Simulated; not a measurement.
# C3H10O: geometry at several levels

Wanted for C3H10O: geometry at several levels.

Method: the levels named in each step.

## (1) Starting point

Bond lengths: C1–C2 1.524 Å, C2–C3 1.525 Å, C1–H5 1.088 Å, C1–H6 1.087 Å, C1–H7 1.089 Å, C2–H8 1.092 Å, C2–H9 1.092 Å, C3–H10 1.088 Å, C3–H11 1.088 Å, C3–H12 1.089 Å, O4–H13 0.959 Å, O4–H14 0.961 Å. Angles (14 of 19 angles, heavy atoms first): C1–C2–C3 112.1°, C1–C2–H8 109.3°, C1–C2–H9 109.3°, C3–C2–H8 109.2°, C3–C2–H9 109.3°, C2–C1–H5 110.6°, C2–C1–H6 110.6°, C2–C1–H7 110.6°, C2–C3–H10 110.5°, C2–C3–H11 110.8°, C2–C3–H12 110.5°, H8–C2–H9 107.6°, H5–C1–H6 108.2°, H5–C1–H7 108.9°.

As a file:

```xyz
14

C    -1.3269    0.4330   -0.5578
C    -0.2020    0.3494   -1.5832
C     1.1552    0.1201   -0.9276
O     0.3126   -0.7964    2.4785
H    -1.3853   -0.4859    0.0221
H    -2.2838    0.5832   -1.0521
H    -1.1638    1.2683    0.1216
H    -0.4079   -0.4667   -2.2784
H    -0.1709    1.2756   -2.1616
H     1.9410    0.0880   -1.6787
H     1.1679   -0.8237   -0.3858
H     1.3850    0.9275   -0.2339
H     0.1144   -0.1989    3.2019
H     0.2939   -0.2794    1.6687
```

## (2) A rough first relaxation, PBE-D4/def2-SVP

File input.yaml:

```yaml
crystal:
  periodic: [false, false, false]
  atoms:
    - { symbol: C, position_ang: [-1.32689, 0.43298, -0.5578] }
    - { symbol: C, position_ang: [-0.20197, 0.34942, -1.58319] }
    - { symbol: C, position_ang: [1.15519, 0.12011, -0.92764] }
    - { symbol: O, position_ang: [0.3126, -0.79645, 2.47851] }
    - { symbol: H, position_ang: [-1.38525, -0.48587, 0.02212] }
    - { symbol: H, position_ang: [-2.28381, 0.58316, -1.0521] }
    - { symbol: H, position_ang: [-1.16378, 1.26827, 0.12156] }
    - { symbol: H, position_ang: [-0.40792, -0.46668, -2.27842] }
    - { symbol: H, position_ang: [-0.17091, 1.27562, -2.16163] }
    - { symbol: H, position_ang: [1.94104, 0.08802, -1.67875] }
    - { symbol: H, position_ang: [1.16785, -0.82366, -0.38583] }
    - { symbol: H, position_ang: [1.38502, 0.92753, -0.2339] }
    - { symbol: H, position_ang: [0.11443, -0.19893, 3.20194] }
    - { symbol: H, position_ang: [0.29388, -0.2794, 1.66866] }
basis:
  gaussian: { orbitals: def2-SVP }
hamiltonian:
  xc: pbe
  dispersion: d4
relax:
  f_tol: 0.03
  max_steps: 200
```

Command:

```console
$ dft run input.yaml --threads 4 --pin off --max-ram 10240MiB --backend cpu --events-out ev --progress --plain --runs-dir out
```

Output:

```text
Warning: RAYON_NUM_THREADS=4 ignored (pool sized by the plan → 4); use --threads N
The last accepted step is kept in <dir> (removed where the run ends without a failure and the disk answers)
Engine: dft, x86_64-unknown-linux-gnu
Functional definition: PBE
  parameter kappa = 0.804
  parameter beta = 0.06672455060314922
  exchange = pbe_x(kappa = kappa, mu = beta*pi^2/3)
  correlation = pbe_c(beta = beta)
1197 factors; their error is unknown
mean field evaluation 1: about -5294.8462 eV, gradient 8.2e1 eV
mean field evaluation 2: about -5271.5022 eV, gradient 1.3e2 eV
mean field evaluation 4: about -5310.0899 eV, gradient 6.3e0 eV
mean field evaluation 8: about -5310.1682 eV, gradient 1.2e-1 eV
mean field evaluation 16: about -5310.1205 eV, gradient 1.4e-4 eV
mean field -5310.12052879 eV, -195.1433301041 hartree, gradient 4.9e-5 eV, S^2 0.000000; 0 other end points of the search recorded, 0 dependent functions left out
the calculation of the forces begins
reference -5310.12056164 eV, -195.1433313114 hartree; 18, 18 occupied and 88, 88 virtual orbitals, 1197 factors
relax step   1: F+E_penalty+E_count = -5310.29873591 eV  Δ(F+E_penalty+E_count) = +0.000e0 eV  max|allowed force component| = 1.215e0 eV/Å  Δτ_max = 0.0000 Å  (27 SCF iters, accepted)
these checks for a lower state are left out or cut short: starts, cluster_reference, orbital_swaps, neighbouring_geometries, increment
1197 factors; their error is unknown
mean field -5310.20678721 eV, -195.1465000426 hartree, gradient 1.4e-5 eV, S^2 0.000000; 0 other end points of the search recorded, 0 dependent functions left out
the calculation of the forces begins
reference -5310.20682038 eV, -195.1465012617 hartree; 18, 18 occupied and 88, 88 virtual orbitals, 1197 factors
relax step   2: F+E_penalty+E_count = -5310.38921789 eV  Δ(F+E_penalty+E_count) = -9.048e-2 eV  max|allowed force component| = 1.112e0 eV/Å  Δτ_max = 0.1948 Å  (33 SCF iters, accepted)
these checks for a lower state are left out or cut short: starts, cluster_reference, orbital_swaps, neighbouring_geometries, increment
1197 factors; their error is unknown
mean field evaluation 32: about -5310.2262 eV, gradient 8.7e-6 eV
mean field -5310.22619020 eV, -195.1472130894 hartree, gradient 8.9e-6 eV, S^2 0.000000; 0 other end points of the search recorded, 0 dependent functions left out
the calculation of the forces begins
reference -5310.22622337 eV, -195.1472143081 hartree; 18, 18 occupied and 88, 88 virtual orbitals, 1197 factors
relax step   3: F+E_penalty+E_count = -5310.41178441 eV  Δ(F+E_penalty+E_count) = -2.257e-2 eV  max|allowed force component| = 1.024e0 eV/Å  Δτ_max = 0.1935 Å  (28 SCF iters, accepted)
[... from here on, the SCF cycles and remarks between the steps are left out ...]
relax step   4: F+E_penalty+E_count = -5310.45468943 eV  Δ(F+E_penalty+E_count) = -4.291e-2 eV  max|allowed force component| = 1.296e-1 eV/Å  Δτ_max = 0.2000 Å  (28 SCF iters, accepted)
relax step   5: F+E_penalty+E_count = -5310.46932170 eV  Δ(F+E_penalty+E_count) = -1.463e-2 eV  max|allowed force component| = 2.935e-1 eV/Å  Δτ_max = 0.1859 Å  (26 SCF iters, accepted)
relax step   6: F+E_penalty+E_count = -5310.34231081 eV  Δ(F+E_penalty+E_count) = +1.270e-1 eV  max|allowed force component| = 2.155e0 eV/Å  Δτ_max = 0.1941 Å  (33 SCF iters, rejected (line search))
relax step   7: F+E_penalty+E_count = -5310.47357491 eV  Δ(F+E_penalty+E_count) = -4.253e-3 eV  max|allowed force component| = 3.408e-1 eV/Å  Δτ_max = 0.0970 Å  (28 SCF iters, accepted)
relax step   8: F+E_penalty+E_count = -5310.46949068 eV  Δ(F+E_penalty+E_count) = +4.084e-3 eV  max|allowed force component| = 8.041e-1 eV/Å  Δτ_max = 0.0957 Å  (28 SCF iters, rejected (line search))
relax step   9: F+E_penalty+E_count = -5310.47846219 eV  Δ(F+E_penalty+E_count) = -4.887e-3 eV  max|allowed force component| = 1.657e-1 eV/Å  Δτ_max = 0.0478 Å  (28 SCF iters, accepted)
relax step  10: F+E_penalty+E_count = -5310.48137505 eV  Δ(F+E_penalty+E_count) = -2.913e-3 eV  max|allowed force component| = 1.107e-1 eV/Å  Δτ_max = 0.0500 Å  (28 SCF iters, accepted)
relax step  11: F+E_penalty+E_count = -5310.48428263 eV  Δ(F+E_penalty+E_count) = -2.908e-3 eV  max|allowed force component| = 8.804e-2 eV/Å  Δτ_max = 0.0727 Å  (28 SCF iters, accepted)
relax step  12: F+E_penalty+E_count = -5310.48487692 eV  Δ(F+E_penalty+E_count) = -5.943e-4 eV  max|allowed force component| = 3.668e-1 eV/Å  Δτ_max = 0.1097 Å  (28 SCF iters, accepted)
relax step  13: F+E_penalty+E_count = -5310.48899142 eV  Δ(F+E_penalty+E_count) = -4.114e-3 eV  max|allowed force component| = 1.543e-1 eV/Å  Δτ_max = 0.0746 Å  (28 SCF iters, accepted)
relax step  14: F+E_penalty+E_count = -5310.45096747 eV  Δ(F+E_penalty+E_count) = +3.802e-2 eV  max|allowed force component| = 7.531e-1 eV/Å  Δτ_max = 0.0749 Å  (28 SCF iters, rejected (line search))
relax step  15: F+E_penalty+E_count = -5310.49103460 eV  Δ(F+E_penalty+E_count) = -2.043e-3 eV  max|allowed force component| = 8.222e-2 eV/Å  Δτ_max = 0.0374 Å  (28 SCF iters, accepted)
relax step  16: F+E_penalty+E_count = -5310.49422116 eV  Δ(F+E_penalty+E_count) = -3.187e-3 eV  max|allowed force component| = 1.126e-1 eV/Å  Δτ_max = 0.0975 Å  (28 SCF iters, accepted)
relax step  17: F+E_penalty+E_count = -5310.48541722 eV  Δ(F+E_penalty+E_count) = +8.804e-3 eV  max|allowed force component| = 9.487e-1 eV/Å  Δτ_max = 0.1471 Å  (27 SCF iters, rejected (line search))
relax step  18: F+E_penalty+E_count = -5310.49625511 eV  Δ(F+E_penalty+E_count) = -2.034e-3 eV  max|allowed force component| = 4.767e-2 eV/Å  Δτ_max = 0.0606 Å  (28 SCF iters, accepted)
relax step  19: F+E_penalty+E_count = -5310.49813511 eV  Δ(F+E_penalty+E_count) = -1.880e-3 eV  max|allowed force component| = 1.665e-1 eV/Å  Δτ_max = 0.0728 Å  (28 SCF iters, accepted)
relax step  20: F+E_penalty+E_count = -5310.49723492 eV  Δ(F+E_penalty+E_count) = +9.002e-4 eV  max|allowed force component| = 5.297e-1 eV/Å  Δτ_max = 0.1097 Å  (27 SCF iters, rejected (line search))
relax step  21: F+E_penalty+E_count = -5310.50048959 eV  Δ(F+E_penalty+E_count) = -2.354e-3 eV  max|allowed force component| = 5.892e-2 eV/Å  Δτ_max = 0.0549 Å  (28 SCF iters, accepted)
relax step  22: F+E_penalty+E_count = -5310.50211300 eV  Δ(F+E_penalty+E_count) = -1.623e-3 eV  max|allowed force component| = 8.635e-2 eV/Å  Δτ_max = 0.0538 Å  (28 SCF iters, accepted)
relax step  23: F+E_penalty+E_count = -5310.50349761 eV  Δ(F+E_penalty+E_count) = -1.385e-3 eV  max|allowed force component| = 2.426e-1 eV/Å  Δτ_max = 0.0823 Å  (28 SCF iters, accepted)
relax step  24: F+E_penalty+E_count = -5310.49837596 eV  Δ(F+E_penalty+E_count) = +5.122e-3 eV  max|allowed force component| = 6.844e-1 eV/Å  Δτ_max = 0.1197 Å  (27 SCF iters, rejected (line search))
relax step  25: F+E_penalty+E_count = -5310.50612600 eV  Δ(F+E_penalty+E_count) = -2.628e-3 eV  max|allowed force component| = 4.648e-2 eV/Å  Δτ_max = 0.0598 Å  (28 SCF iters, accepted)
relax step  26: F+E_penalty+E_count = -5310.50746454 eV  Δ(F+E_penalty+E_count) = -1.339e-3 eV  max|allowed force component| = 1.039e-1 eV/Å  Δτ_max = 0.0610 Å  (28 SCF iters, accepted)
relax step  27: F+E_penalty+E_count = -5310.50771365 eV  Δ(F+E_penalty+E_count) = -2.491e-4 eV  max|allowed force component| = 3.398e-1 eV/Å  Δτ_max = 0.0926 Å  (28 SCF iters, accepted)
relax step  28: F+E_penalty+E_count = -5310.51058531 eV  Δ(F+E_penalty+E_count) = -2.872e-3 eV  max|allowed force component| = 1.925e-2 eV/Å  Δτ_max = 0.0664 Å  (28 SCF iters, accepted)
relax step  29: F+E_penalty+E_count = -5310.51122597 eV  Δ(F+E_penalty+E_count) = -6.407e-4 eV  max|allowed force component| = 1.720e-1 eV/Å  Δτ_max = 0.0856 Å  (28 SCF iters, accepted)
relax step  30: F+E_penalty+E_count = -5310.51114258 eV  Δ(F+E_penalty+E_count) = +8.339e-5 eV  max|allowed force component| = 2.646e-1 eV/Å  Δτ_max = 0.0674 Å  (28 SCF iters, rejected (line search))
relax step  31: F+E_penalty+E_count = -5310.51208962 eV  Δ(F+E_penalty+E_count) = -8.637e-4 eV  max|allowed force component| = 3.802e-2 eV/Å  Δτ_max = 0.0337 Å  (28 SCF iters, accepted)
relax step  32: F+E_penalty+E_count = -5310.51224867 eV  Δ(F+E_penalty+E_count) = -1.591e-4 eV  max|allowed force component| = 1.786e-1 eV/Å  Δτ_max = 0.0892 Å  (28 SCF iters, accepted)
relax step  33: F+E_penalty+E_count = -5310.51278167 eV  Δ(F+E_penalty+E_count) = -5.330e-4 eV  max|allowed force component| = 1.056e-1 eV/Å  Δτ_max = 0.0305 Å  (28 SCF iters, accepted)
relax step  34: F+E_penalty+E_count = -5310.51320132 eV  Δ(F+E_penalty+E_count) = -4.196e-4 eV  max|allowed force component| = 8.862e-2 eV/Å  Δτ_max = 0.0401 Å  (29 SCF iters, accepted)
relax step  35: F+E_penalty+E_count = -5310.51337315 eV  Δ(F+E_penalty+E_count) = -1.718e-4 eV  max|allowed force component| = 6.216e-2 eV/Å  Δτ_max = 0.0181 Å  (28 SCF iters, accepted)
relax step  36: F+E_penalty+E_count = -5310.51358219 eV  Δ(F+E_penalty+E_count) = -2.090e-4 eV  max|allowed force component| = 3.976e-2 eV/Å  Δτ_max = 0.0438 Å  (28 SCF iters, accepted)
relax step  37: F+E_penalty+E_count = -5310.51358804 eV  Δ(F+E_penalty+E_count) = -5.843e-6 eV  max|allowed force component| = 7.992e-2 eV/Å  Δτ_max = 0.0479 Å  (28 SCF iters, accepted)
relax step  38: F+E_penalty+E_count = -5310.51365870 eV  Δ(F+E_penalty+E_count) = -7.067e-5 eV  max|allowed force component| = 3.686e-2 eV/Å  Δτ_max = 0.0100 Å  (29 SCF iters, accepted)
these checks for a lower state are left out or cut short: starts, cluster_reference, orbital_swaps, neighbouring_geometries, increment
1197 factors; their error is unknown
mean field -5310.33440500 eV, -195.1511899098 hartree, gradient 2.3e-5 eV, S^2 0.000000; 0 other end points of the search recorded, 0 dependent functions left out
the calculation of the forces begins
reference -5310.33443809 eV, -195.1511911259 hartree; 18, 18 occupied and 88, 88 virtual orbitals, 1197 factors
relax step  39: F+E_penalty+E_count = -5310.51368976 eV  Δ(F+E_penalty+E_count) = -3.106e-5 eV  max|allowed force component| = 1.101e-3 eV/Å  Δτ_max = 0.0047 Å  (22 SCF iters, accepted)
1197 factors; their error is unknown
mean field evaluation 288: about -5295.4537 eV, gradient 8.1e1 eV
mean field -5310.33440500 eV, -195.1511899098 hartree, gradient 2.2e-5 eV, S^2 0.000000; 1 other end points of the search recorded, 0 dependent functions left out
the calculation of the forces begins
reference -5310.33443809 eV, -195.1511911259 hartree; 18, 18 occupied and 88, 88 virtual orbitals, 1197 factors
Total energy: -5310.51372286 eV, -195.1577797195 hartree
Atom 0 at    -1.233794     0.760270    -0.437048 Å, force     0.000007    -0.000296    -0.000884 eV/Å
Atom 1 at    -0.247104     0.177281    -1.451721 Å, force     0.000016     0.000396     0.000555 eV/Å
Atom 2 at     1.205159     0.274563    -0.977471 Å, force     0.000036    -0.000081     0.000599 eV/Å
Atom 3 at     0.471058    -1.043175     2.199286 Å, force    -0.001101     0.000238    -0.000410 eV/Å
Atom 4 at    -1.100286     0.262532     0.545938 Å, force    -0.000160     0.000188     0.000224 eV/Å
Atom 5 at    -2.290289     0.632033    -0.748876 Å, force    -0.000131     0.000193     0.000065 eV/Å
Atom 6 at    -1.058911     1.845594    -0.278533 Å, force     0.000140     0.000193     0.000054 eV/Å
Atom 7 at    -0.502526    -0.889291    -1.639598 Å, force    -0.000017    -0.000208     0.000200 eV/Å
Atom 8 at    -0.369472     0.689920    -2.431383 Å, force    -0.000198    -0.000097    -0.000149 eV/Å
Atom 9 at     1.908623    -0.189656    -1.698172 Å, force     0.000071    -0.000086     0.000287 eV/Å
Atom 10 at     1.322130    -0.234061     0.002565 Å, force    -0.000044     0.000071    -0.000136 eV/Å
Atom 11 at     1.514247     1.333641    -0.846052 Å, force    -0.000112    -0.000098    -0.000267 eV/Å
Atom 12 at    -0.361214    -1.469544     1.923558 Å, force     0.000946    -0.000509    -0.000409 eV/Å
Atom 13 at     0.171859    -0.155990     2.471035 Å, force     0.000546     0.000094     0.000269 eV/Å
Dipole moment:    -0.342949     0.093776     0.073993 e Å
```

Wall time 42 s (4 threads of Intel Xeon at 2.70GHz, shared host); peak memory 0.16 GiB.

Step by step:

```csv
step,E - E(step 1) (eV),largest force component (eV/Å)
1,0.0000,1.2149
2,-0.0905,1.1120
3,-0.1130,1.0235
4,-0.1560,0.1296
5,-0.1706,0.2935
6,-0.0436,2.1551
7,-0.1748,0.3408
8,-0.1708,0.8041
9,-0.1797,0.1657
10,-0.1826,0.1107
11,-0.1855,0.0880
12,-0.1861,0.3668
13,-0.1903,0.1543
14,-0.1522,0.7531
15,-0.1923,0.0822
16,-0.1955,0.1126
17,-0.1867,0.9487
18,-0.1975,0.0477
19,-0.1994,0.1665
20,-0.1985,0.5297
21,-0.2018,0.0589
22,-0.2034,0.0864
23,-0.2048,0.2426
24,-0.1996,0.6844
25,-0.2074,0.0465
26,-0.2087,0.1039
27,-0.2090,0.3398
28,-0.2118,0.0192
29,-0.2125,0.1720
30,-0.2124,0.2646
31,-0.2134,0.0380
32,-0.2135,0.1786
33,-0.2140,0.1056
34,-0.2145,0.0886
35,-0.2146,0.0622
36,-0.2148,0.0398
37,-0.2149,0.0799
38,-0.2149,0.0369
39,-0.2150,0.0011
```

Step 1 is the start. Steps 6, 8, 14, 17, 20, 24, 30 were tried and not accepted.

Before: Bond lengths: C1–C2 1.524 Å, C2–C3 1.525 Å, C1–H5 1.088 Å, C1–H6 1.087 Å, C1–H7 1.089 Å, C2–H8 1.092 Å, C2–H9 1.092 Å, C3–H10 1.088 Å, C3–H11 1.088 Å, C3–H12 1.089 Å, O4–H13 0.959 Å, O4–H14 0.961 Å. Angles (14 of 19 angles, heavy atoms first): C1–C2–C3 112.1°, C1–C2–H8 109.3°, C1–C2–H9 109.3°, C3–C2–H8 109.2°, C3–C2–H9 109.3°, C2–C1–H5 110.6°, C2–C1–H6 110.6°, C2–C1–H7 110.6°, C2–C3–H10 110.5°, C2–C3–H11 110.8°, C2–C3–H12 110.5°, H8–C2–H9 107.6°, H5–C1–H6 108.2°, H5–C1–H7 108.9°.

After: Bond lengths: C1–C2 1.531 Å, C2–C3 1.531 Å, C1–H5 1.110 Å, C1–H6 1.109 Å, C1–H7 1.111 Å, C2–H8 1.113 Å, C2–H9 1.112 Å, C3–H10 1.109 Å, C3–H11 1.110 Å, C3–H12 1.111 Å, O4–H13 0.975 Å, O4–H14 0.975 Å. Angles (14 of 19 angles, heavy atoms first): C1–C2–C3 112.5°, C1–C2–H8 109.2°, C1–C2–H9 109.7°, C3–C2–H8 109.3°, C3–C2–H9 110.4°, C2–C1–H5 109.8°, C2–C1–H6 112.6°, C2–C1–H7 111.4°, C2–C3–H10 112.0°, C2–C3–H11 110.1°, C2–C3–H12 111.2°, H8–C2–H9 105.5°, H5–C1–H6 108.2°, H5–C1–H7 107.0°.

[end of part 1 of 3]
